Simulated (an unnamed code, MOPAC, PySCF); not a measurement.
CH2O (SMILES C=O) and CH2O (SMILES C=O) are pulled apart as rigid monomers along the line of their centres of mass, from the B3LYP-D3(BJ)/def2-TZVP minimum. Starting geometry (charge 0, multiplicity 1):
```
atom    x (Å)    y (Å)    z (Å)
----  -------  -------  -------
C      0.4344  -0.1544  -0.1398
O     -0.1445   0.8975  -0.2220
H     -0.1003  -1.1209  -0.1396
H      1.5356  -0.2159  -0.0809
C     -0.0745   0.5848   2.8617
O      0.4922  -0.4218   2.5274
H     -0.2385   0.8242   3.9281
H     -0.4526   1.3086   2.1182
```

Interaction energies with rigid monomers; basis-set methods are counterpoise corrected unless marked otherwise.

Correlated levels freeze the cores. Rows in 6-31G*, STO-3G carry no dispersion term and start afresh at each structure (6-31G* with six Cartesian d functions). The state reached by AM1 isn't checked.

The values were computed with the unnamed code with Gaussian orbitals; MOPAC for AM1 (differences of heats of formation); PySCF for 6-31G* rows, STO-3G rows. Values without a source in brackets are computed.

```json
[
 {"C1···O6 (Å)": "2.41", "AM1 (meV)": "-15.3", "HF/STO-3G (no counterpoise) (meV)": "108.9", "HF/6-31G* (meV)": "(withheld)", "B3LYP/6-31G* (meV)": "-40.9", "MP2/aug-cc-pVDZ (meV)": "-79.5"},
 {"C1···O6 (Å)": "2.68", "AM1 (meV)": "-58.9", "HF/STO-3G (no counterpoise) (meV)": "-0.7", "HF/6-31G* (meV)": "-90.5", "B3LYP/6-31G* (meV)": "-106.6", "MP2/aug-cc-pVDZ (meV)": "-155.3"},
 {"C1···O6 (Å)": "3.08", "AM1 (meV)": "-48.9", "HF/STO-3G (no counterpoise) (meV)": "(withheld)", "HF/6-31G* (meV)": "-117.9", "B3LYP/6-31G* (meV)": "-96.9", "MP2/aug-cc-pVDZ (meV)": "-142.6"},
 {"C1···O6 (Å)": "3.75", "AM1 (meV)": "-37.7", "HF/STO-3G (no counterpoise) (meV)": "-22.2", "HF/6-31G* (meV)": "-79.4", "B3LYP/6-31G* (meV)": "-51.9", "MP2/aug-cc-pVDZ (meV)": "-80.6"},
 {"C1···O6 (Å)": "4.83", "AM1 (meV)": "-22.7", "HF/STO-3G (no counterpoise) (meV)": "-11.1", "HF/6-31G* (meV)": "-38.5", "B3LYP/6-31G* (meV)": "-23.7", "MP2/aug-cc-pVDZ (meV)": "-33.2"}
]
```

Task: Fill in the missing entries.

Result: 
- 2.41, HF/6-31G* (meV): 41.9
- 3.08, HF/STO-3G (no counterpoise) (meV): -30.7
